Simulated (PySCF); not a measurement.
Gas-phase reaction: (CH3)2NH + NH = 2 N + 2 CH4

Computed with PySCF and rigid-rotor harmonic-oscillator thermochemistry at 1 bar. † marks an energy on the PBE0/def2-TZVP geometry and frequencies; other levels use their own. MP2 and CCSD(T) freeze the core. 6-31G* has spherical d functions here. Open shells (unrestricted): NH (multiplicity 3), N (multiplicity 4); the rest are closed-shell singlets. B3LYP is the form with VWN-RPA correlation. MP2 isn't extrapolated to the basis-set limit; its ΔH°(298 K) is 391.8 kJ in def2-SVP and 435.7 kJ in def2-TZVPP. CCSD(T) isn't extrapolated to the basis-set limit; its ΔH°(298 K) is 372.9 kJ in def2-SVP and 410.8 kJ in def2-TZVPP. The harmonic model lacks anharmonicity and excited electronic states, which grow with temperature; levels with a mode under 35 cm⁻¹ are left out. Internal rotation in (CH3)2NH is treated as a harmonic vibration of one conformer, which makes the entropy rough.

```
level                ΔE electronic, kJ  ΔH°(298 K), kJ  ΔS°(298 K), J/K  ΔG°(1400 K), kJ
-------------------  -----------------  --------------  ---------------  ---------------
B3LYP/6-31G*                       464             448              227              127
CCSD(T)/def2-SVP†                  391             373              226               52
CCSD(T)/def2-TZVPP†                429             411              226               90
MP2/def2-SVP†                      410             392              226               71
PBE/def2-SVP                       558             542              227              221
PBE0/def2-SVP†                     508             490              226              170
PBE0/def2-TZVP                     499             481              226              161
r2SCAN/def2-TZVP†                  469             451              226              131
LDA/def2-TZVP†                     664             646              226              325
ωB97M-V/def2-TZVP†                 488             470              226              149
```
ΔH° is lowest at CCSD(T)/def2-SVP† and highest at LDA/def2-TZVP†. No reference value is set beside these.
